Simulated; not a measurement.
Input file for the program: R-wB97M-V/def2-TZVPPD on C2H6 (SMILES CC). Files ending in .json are basis or fitting sets from the Basis Set Exchange.

Input:
```yaml
crystal:
  periodic: [false, false, false]
  atoms:
    - {symbol: C, position_ang: [-0.80906645, -0.17919844, 3.83882082]}
    - {symbol: C, position_ang: [0.67632429, 0.13400092, 3.68330934]}
    - {symbol: H, position_ang: [-1.34289088, 0.65141688, 4.30478583]}
    - {symbol: H, position_ang: [-0.96478632, -1.06239668, 4.46146823]}
    - {symbol: H, position_ang: [-1.27957155, -0.37341742, 2.87284691]}
    - {symbol: H, position_ang: [0.83476673, 1.01963685, 3.06499179]}
    - {symbol: H, position_ang: [1.21041784, -0.69472907, 3.21391400]}
    - {symbol: H, position_ang: [1.14542931, 0.32064814, 4.65126843]}
basis:
  gaussian:
    orbitals: def2-TZVPPD.json
hamiltonian:
  xc: {name: wB97M-V}
scf: {lower_state_search: off}
```

Output:

```
WARN dft: RAYON_NUM_THREADS=1 ignored (pool sized by the plan → 1); use --threads N
Functional definition: wB97M-V
these checks for a lower state are left out or cut short: stability, starts, cluster_reference, orbital_swaps, neighbouring_geometries, increment
integrals: 0.06 GiB planned
702 factors; their error is unknown
integrals: 0.10 GiB planned
250 factors; integrals over basis functions are off by at most 1.2e-5 eV
mean field: 0.82 GiB planned
mean field evaluation 1: about -2167.8194 eV, gradient 4.0e1 eV
mean field evaluation 2: about -2169.3350 eV, gradient 3.0e1 eV
mean field evaluation 4: about -2171.3467 eV, gradient 2.7e-1 eV
mean field evaluation 8: about -2171.3263 eV, gradient 6.2e-2 eV
mean field evaluation 16: about -2171.3263 eV, gradient 2.3e-5 eV
mean field -2171.32634166 eV, -79.7947712783 hartree, gradient 2.1e-6 eV, S^2 0.000000; 0 other end points of the search recorded, 0 dependent functions left out
reference -2171.32638471 eV, -79.7947728601 hartree; 9, 9 occupied and 167, 167 virtual orbitals, 702 factors
Total energy: -2171.32638471 eV, -79.7947728601 hartree
Checks for a lower state left out: stability, starts, cluster_reference, orbital_swaps, neighbouring_geometries, increment
```

Self-consistency was reached.

Cost: about 4 core-seconds (a rough figure).
